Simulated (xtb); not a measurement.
Li (SMILES [Li-]), charge -1, singlet (GFN-xTB shapes and energies of metal compounds can be far from the true ones). Base run: GFN2-xTB in xtb.

Geometry (Å):
```xyz
1

Li     0.0000     0.0000     0.0000
```
Charge -1, spin multiplicity 1.
All else is at xtb's defaults.
Base energy -0.28110 Eh.

The base run was repeated with changes; each row names its change, and settings that it needs were set with it.

| change | ΔE vs base (eV) | SCF cycles | outcome |
|---|---|---|---|
| base | 0.00 | 3 | converged |
| charge = -1; multiplicity = 3 | 3.88 | 43 | converged |
| charge = 0; multiplicity = 4 | - | - | not converged |
| charge = -2; multiplicity = 2 | 8.46 | 45 | converged |

All states are at the same geometry, so the differences are vertical. In GFN-xTB differences between charges lack an empirical shift and aren't ionisation energies, and spin states lack spin polarisation.
